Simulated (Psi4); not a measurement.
**A workflow on [AlH4]− (aluminate(1-), tetrahydro-, (t-4)-)**

We compute a geometry optimisation (HF-3c/MINIX), then vibrational wavenumbers, then a single-point energy (MP2/def2-TZVPP) of [AlH4]− (aluminate(1-), tetrahydro-, (t-4)-). 

The calculation is run with Psi4 1.11.

### 1 The molecule

The species is [AlH4]− (5 atoms), typed as a singlet with charge -1. SMILES: `[AlH4-]`. Geometry: a GFN2-xTB relaxation, a rough one for these elements and not checked as a minimum. The run starts from this shape.

Bond lengths: Al1–H2 1.628 Å, Al1–H3 1.628 Å, Al1–H4 1.628 Å, Al1–H5 1.627 Å. Angles: H2–Al1–H3 109.4°, H2–Al1–H4 109.5°, H2–Al1–H5 109.4°, H3–Al1–H4 109.5°, H3–Al1–H5 109.4°, H4–Al1–H5 109.6°.

### 2 A geometry optimisation at HF-3c/MINIX (density fitting) (run 1)

The input, alh4.xyz:

```xyz
5
AlH4
Al    -0.000020     0.000060    -0.001080
H      1.443510    -0.504270     0.556410
H     -1.182970    -0.604500     0.939130
H     -0.203840    -0.517130    -1.530710
H     -0.056670     1.625850     0.036250
```

The input, job.py:

```python
import psi4

psi4.set_memory('1600 MB')
psi4.set_num_threads(1)
psi4.core.set_output_file('run.log', False)

with open('alh4.xyz') as f:
    atoms = ''.join(f.readlines()[2:])
mol = psi4.geometry('-1 1\n' + atoms + '')

psi4.set_options({
    'geom_maxiter': 60,
})

e, wfn = psi4.optimize('HF-3C', molecule=mol, return_wfn=True)
print('E =', round(e, 9))
mol.save_xyz_file('final.xyz', False)
```

Command:

```bash
$ python job.py
```

run.log:

```text
gradient() will perform analytic gradient computation.

   => Loading Basis Set <=

    Name: MINIX
    Role: ORBITAL
    Keyword: BASIS

   => HF3C: Empirical Dispersion <=

        s6 =       1.000000
        s8 =       0.877700
        a1 =       0.417100
        a2 =       2.914900

         ---------------------------------------------------------
                                   SCF
                              RHF Reference
                        1 Threads,   1525 MiB Core
         ---------------------------------------------------------

  ==> Geometry <==

    Molecular point group: c1
    Full point group: C1

    Geometry (in Angstrom), charge = -1, multiplicity = 1:

[... 121 lines left out ...]
    Final Occupation by Irrep:
[... 141 lines left out ...]
	   Step    Total Energy     Delta E     Max Force     RMS Force      Max Disp      RMS Disp   ~
[... 116 lines left out ...]
    Final Occupation by Irrep:
[... 120 lines left out ...]
	   Step    Total Energy     Delta E     Max Force     RMS Force      Max Disp      RMS Disp
[... 105 lines left out ...]
  @DF-RHF Final Energy:  -242.84123135832687
[... 116 lines left out ...]
	  Convergence Criteria     1.00e-06 *    3.00e-04 *             o    1.20e-03 *             o
[... 4 lines left out ...]
Next Geometry in Ang
	Fragment 1 (Ang)

	   Al   0.0000019380  -0.0000024571   0.0001198221
	    H   1.4159670627  -0.4947597060   0.5453131645
	    H  -1.1606768042  -0.5929901118   0.9210913931
	    H  -0.1995621553  -0.5068072539  -1.4999398345
	    H  -0.0556975301   1.5945543218   0.0353750571

    Final optimized geometry and variables:
    Molecular point group: c1
    Full point group: C1

    Geometry (in Angstrom), charge = -1, multiplicity = 1:

    AL          -0.000001261487     0.000000202044    -0.000076035960
    H            1.416374660524    -0.494891365975     0.545662054680
    H           -1.160948376953    -0.593160246598     0.921477061263
    H           -0.199697930215    -0.507074917601    -1.500631445778
    H           -0.055694580763     1.595121121029     0.035527968081

[set-up sections that repeat, and orbital energies of the middle runs, are left out above]
```

Standard output:

```text
Some dependencies such as QCElemental have not yet finished migration to pydantic v2. If issues are encountered please downgrade pydantic or upgrade QCElemental as appropriate
Optimizer: Optimization complete!
E = -242.841231358
```

Run time: 3.6 s. Hardware: 1 thread of Intel Xeon 6975P-C (Granite Rapids), shared host; peak memory 0.21 GiB.

Steps, from the record of the run:

| step | energy from the first frame kept (eV) | largest force (eV/Å) |
| --- | --- | --- |
| 0 | 0.0000 | 0.5250 |
| 1 | -0.0292 | 0.1984 |
| 2 | -0.0335 | 0.0100 |

After the run. Bond lengths: Al1–H2 1.597 Å, Al1–H3 1.597 Å, Al1–H4 1.596 Å, Al1–H5 1.596 Å. Angles: H2–Al1–H3 109.4°, H2–Al1–H4 109.5°, H2–Al1–H5 109.5°, H3–Al1–H4 109.5°, H3–Al1–H5 109.4°, H4–Al1–H5 109.5°.

### 3 Vibrational wavenumbers at HF-3c/MINIX (density fitting) (run 2)

The input, calc.dat:

```
memory 1.6 GB

molecule m {
  -1 1
  Al    -0.000018     0.000051    -0.000981
  H      1.416358    -0.494841     0.544758
  H     -1.160965    -0.593110     0.920573
  H     -0.199714    -0.507024    -1.501536
  H     -0.055711     1.595172     0.034623
}

set t 298.15
set rotational_symmetry_number 12

result = frequencies('hf-3c')
```

Command:

```bash
$ psi4 calc.dat calc.out -n 1
```

calc.out:

```text
Psi4 1.11 release

gradient() will perform analytic gradient computation.

   => Loading Basis Set <=

    Name: MINIX
    Role: ORBITAL
    Keyword: BASIS

   => HF3C: Empirical Dispersion <=

        s6 =       1.000000
        s8 =       0.877700
        a1 =       0.417100
        a2 =       2.914900

         ---------------------------------------------------------
                                   SCF
                              RHF Reference
                        1 Threads,   1525 MiB Core
         ---------------------------------------------------------

  ==> Geometry <==

    Molecular point group: c1
    Full point group: C1

    Geometry (in Angstrom), charge = -1, multiplicity = 1:

[... 92 lines left out ...]
                           Total Energy        Delta E     RMS |[F,P]|
[... 7 lines left out ...]
   @DF-RHF iter   6:  -242.84123135788766   -4.15525e-11   1.07990e-08 DIIS
[... 32 lines left out ...]
    Two-Electron Energy =                 119.0510360375075010
[... 211 lines left out ...]
   @DF-RHF iter   1:  -242.83879368077203   -1.22964e+00   2.74692e-03 ADIIS/DIIS
[... 6 lines left out ...]
  Energy and wave function converged.
[... 46 lines left out ...]
 Dipole X            :         -0.0000541            0.0000338           -0.0000203
[... 214 lines left out ...]
    Translational S                         36.228 [cal/(mol K)]      151.579 [J/(mol K)]       0.05773324 [mEh/K] (mol. weight = 31.0128 [u], P = 101325.00 [Pa])
[... 49 lines left out ...]
  Gibbs free energy, G = H - T * S
    Electronic contrib to G beyond E_e       0.000 [kcal/mol]        0.000 [kJ/mol]       0.00000000 [Eh]
    Translational contrib to G              -9.320 [kcal/mol]      -38.996 [kJ/mol]      -0.01485270 [Eh]
    Rotational contrib to G                 -2.807 [kcal/mol]      -11.744 [kJ/mol]      -0.00447291 [Eh]
    Vibrational contrib to G                19.005 [kcal/mol]       79.515 [kJ/mol]       0.03028582 [Eh]
  Correction G                               6.878 [kcal/mol]       28.776 [kJ/mol]       0.01096020 [Eh]
  Total G, Gibbs energy at  298.15 [K]                                                 -242.83027116 [Eh]
  *** Absolute Gibbs energy, not a free energy of formation ***

    Psi4 run time: 0:00:02.39
```

It took 3.3 s on 1 thread of Intel Xeon 6975P-C (Granite Rapids), shared host; peak memory 0.23 GiB.

### 4 A single-point energy at MP2/def2-TZVPP (density fitting, density fitting for correlation) (run 3)

The input, input.in:

```
memory 1600 mb

molecule {
  -1 1
  Al    -0.000018     0.000051    -0.000981
  H      1.416358    -0.494841     0.544758
  H     -1.160965    -0.593110     0.920573
  H     -0.199714    -0.507024    -1.501536
  H     -0.055711     1.595172     0.034623
}

set globals {
  num_frozen_docc 5
}

e, wfn = energy("mp2/def2-TZVPP", return_wfn=True)
```

Command:

```bash
$ psi4 -i input.in -o input.out -n 1
```

input.out:

```text
Psi4 1.11 release

    SCF Algorithm Type (re)set to DF.

   => Loading Basis Set <=

    Name: DEF2-TZVPP
    Role: ORBITAL
    Keyword: BASIS

         ---------------------------------------------------------
                                   SCF
                              RHF Reference
                        1 Threads,   1525 MiB Core
         ---------------------------------------------------------

  ==> Geometry <==

    Molecular point group: c1
    Full point group: C1

    Geometry (in Angstrom), charge = -1, multiplicity = 1:

[... 97 lines left out ...]
   @DF-RHF iter   3:  -244.24288786248817   -1.42860e-03   1.33283e-04 DIIS/ADIIS
[... 4 lines left out ...]
   @DF-RHF iter   8:  -244.24320895637891   -8.83915e-12   2.66954e-09 DIIS
[... 32 lines left out ...]
    One-Electron Energy =                -380.2806538045354614
[... 18 lines left out ...]
 Dipole Z            :         -0.0037789            0.0019807           -0.0017981
[... 47 lines left out ...]
	 Correlation Energy        =      -0.1291541623344266 [Eh]
[... 9 lines left out ...]
	 SCS Total Energy          =    -244.3900604809956860 [Eh]
[... 2 lines left out ...]
	total time  =          0 seconds =       0.00 minutes

    Psi4 run time: 0:00:00.66
```

Run time: 1.4 s. Hardware: 1 thread of Intel Xeon 6975P-C (Granite Rapids), shared host; peak memory 0.21 GiB.

### 5 Outcome

```
                                                                      quantity             value
                                   run 1, HF-3c/MINIX: total energy at the end     -242.84123 Eh
                                               run 1, HF-3c/MINIX: HOMO energy          -3.87 eV
                                               run 1, HF-3c/MINIX: LUMO energy          16.39 eV
                                             run 1, HF-3c/MINIX: HOMO–LUMO gap          20.26 eV
                                run 2, HF-3c/MINIX: lowest harmonic wavenumber          920 cm⁻¹
                               run 2, HF-3c/MINIX: highest harmonic wavenumber         2172 cm⁻¹
                                         run 2, HF-3c/MINIX: zero-point energy       79.7 kJ/mol
run 2, HF-3c/MINIX: ideal-gas entropy at 298.15 K (symmetry number 12 as used)  49.3 cal/(mol K)
                                           run 3, MP2/def2-TZVPP: total energy     -244.37236 Eh
                    run 3, MP2/def2-TZVPP: HOMO energy (Hartree–Fock orbitals)          -5.34 eV
                    run 3, MP2/def2-TZVPP: LUMO energy (Hartree–Fock orbitals)           8.39 eV
                  run 3, MP2/def2-TZVPP: HOMO–LUMO gap (Hartree–Fock orbitals)          13.73 eV
            run 3, MP2/def2-TZVPP: correlation energy (5 core orbitals frozen)        -129.2 mEh
```

In words: The optimisation (run 1, HF-3c/MINIX) took 3 steps and changed the energy by -0.034 eV. All 9 modes are real, so the shape is a minimum at this level.
